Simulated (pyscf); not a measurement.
Elementary routes open to •N=NH + silane (SiH₄) in the gas phase (doublet surface):
A. HN=N–SiH₃ + H atom (H•) (H–Si broken; N–Si formed)
B. •HN–NH–SiH₃ (H–Si broken; H–N, N–Si formed)

Single points on ωB97X-D3(BJ)/def2-SVP structures (PySCF, gas phase).

Rank the routes by free-energy barrier at 900 K, lowest first, for ωB97M-D3(BJ)/def2-TZVP energies (ideal gas, 1 atm, RRHO with modes under 100 cm⁻¹ raised to 100, one conformer, R ln 2 for chiral ones without a mode under 150 cm⁻¹).

A (74.9 kcal/mol), B (76.1 kcal/mol)

Route A is the fastest of these, ahead of the next by 1.2 kcal/mol. The most stable products are those of B (ΔG = +13.3 kcal/mol), whose barrier is 1.2 kcal/mol higher: the kinetic and the thermodynamic product differ. At 298 K A is still the fastest. Under all of these lies the exit to N≡N + H• + SiH₄ (no saddle counted: cutting one bond, which may have a small barrier of its own, costs -2.0 kcal/mol at ωB97M-D3(BJ)). Only these routes are compared; each barrier is that of the saddle found, and lower ones may exist.
